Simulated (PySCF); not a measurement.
Molecule: SMILES CC(C)[N+](=O)[O-], C3H7NO2.

Numbering as in the mapped SMILES `[CH3:1][CH:2]([CH3:3])[N+:4](=[O:5])[O-:6]`; H(Xn) means a hydrogen on atom n.

Geometry PBE0-D3(BJ)/def2-SVP throughout; GIAO in PySCF 2.14, gas phase, one conformer, non-relativistic; equivalent atoms averaged; functional PBE0.

For orientation, 6-311+G(2d,p) gives these absolute shieldings σ: C2 106.1, C1/C3 164.9, N4 -158.0, O5/O6 -303.4, H(C2) 26.94, H(C1)/H(C3) 30.14 ppm.

A run gave: C2 172.2, C1/C3 211.8, N4 96.6, O5/O6 -249.3, H(C2) 28.86, H(C1)/H(C3) 31.22 ppm (absolute shieldings σ).

Q: Which basis set was used in that run?
A. def2-SVP
B. 6-31G
C. STO-3G
D. def2-TZVP
E. 6-31G*

A: C. N4 tells them apart best: STO-3G gives 96.6, def2-TZVP gives -162.3, def2-SVP gives -131.8, 6-31G* gives -122.4, 6-31G gives -142.5 ppm.

Time and hardware: 6 timed runs behind this (inputs of 13 atoms) took 3.1 to 26 s of wall time each (median 8.9 s), on one thread of Arm Neoverse V1. The hosts were shared with other jobs.
